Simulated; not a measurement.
Pulling on the O1–F2 bond in FHO (SMILES OF) (multiplicity 1 held, fragments rigid). Energies count from the point at 1.429 Å.
Geometry at that point (charge 0, multiplicity 1):
```xyz
3

O     -0.59212     0.38933     0.00000
F      0.65807    -0.30372     0.00000
H     -1.18565    -0.38122     0.00000
```

Signs of static correlation in cc-pVDZ, from runs.

```tsv
R (Å)	T1 of restricted CCSD	⟨S²⟩ of UHF	largest double amplitude of restricted CCSD
1.144	0.006	0.000	0.040
1.286	0.008	0.000	0.075
1.429	0.011	0.000	0.079
1.572	0.016	0.521	0.122
1.715	0.022	[?]	0.246
1.930	[?]	0.908	0.360
2.144	0.048	0.966	0.471
2.502	0.069	0.999	0.649
2.859	0.081	1.007	0.782
3.288	0.087	1.007	0.875
3.859	0.087	1.007	0.924
4.574	0.084	1.007	0.935
```

Task: Fill in the missing entries.

Result: 
- 1.715, ⟨S²⟩ of UHF: 0.758
- 1.930, T1 of restricted CCSD: 0.034

Doubts at one or more of the structures used: a restricted determinant that unrestricted orbitals would lower (R-CCSD(T)/cc-pVDZ); other coupled-cluster roots lie near (R-CCSD(T)/cc-pVDZ); T1 above 0.05 (R-CCSD(T)/cc-pVDZ, U-CCSD(T)/cc-pVDZ); a spin-contaminated determinant (U-CCSD(T)/cc-pVDZ); the program's own flag: other amplitudes (U-CCSD(T)/cc-pVDZ).
